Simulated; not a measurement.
The gradient vanishes at this geometry of HO2.

```xyz
3

O     -0.1347     0.4613     0.0312
O      0.9865    -0.2609    -0.0085
H     -0.8518    -0.2004    -0.0226
```
Charge 0, spin multiplicity 2.

**Question.** Minimum or saddle, according to frozen-core CCSD(T)/def2-TZVP, unrestricted as run?

**Answer.** Minimum. Modes (cm⁻¹): 1134, 1425, 3615. At this point <S²> of the reference = 0.76.
